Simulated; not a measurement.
One start relaxed at several levels (unnamed code in def2-TZVPD; correlated levels with the program's default frozen cores; r2SCANh unrestricted, CAM-B3LYP unrestricted, MP2 restricted, CCSD(T) restricted): [HO]−, multiplicity 1.

```xyz
2

O      0.0460    -0.0644    -0.4832
H     -0.0460     0.0644     0.4832
```
Charge -1, spin multiplicity 1.

MP2 started from a stationary point reached with r2SCANh/def2-TZVPD; CCSD(T) started from a stationary point reached with r2SCANh/def2-TZVPD. Bonds are judged by distance (1.2 times the sum of covalent radii, 1.32 for bridging hydrogen, 1.5 where pieces are held stiffly; atoms across a flat four-ring of two O, N, S or halogen bridges, and doubly bridged s-block atoms, are not joined).

```
level      first stationary point  lowering from it (kcal/mol)  final structure  point group  O–H bonds (Å)  lowest mode (cm⁻¹)  rough cost (core-s, shared machine)
---------  ----------------------  ---------------------------  ---------------  -----------  -------------  ------------------  -----------------------------------
r2SCANh                   minimum                          0.0       same bonds          C∞v          0.964                3786                                    6
CAM-B3LYP                 minimum                          0.0       same bonds          C∞v          0.964                3793                                    5
MP2                       minimum                          0.0       same bonds          C∞v          0.970                3773         4 (from a pre-relaxed start)
CCSD(T)                   minimum                          0.0       same bonds          C∞v              …                   …        20 (from a pre-relaxed start)
```

Question: Estimate the withheld CCSD(T) entries.

Answer: 
- CCSD(T), O–H bonds (Å): 0.972
- CCSD(T), lowest mode (cm⁻¹): 3692

No other multiplicity that converged ends lower.
r2SCANh, CAM-B3LYP: At the end point <S²> = 0.00.
CCSD(T): The T1 diagnostic is 0.025, a warning sign for a single-reference method.
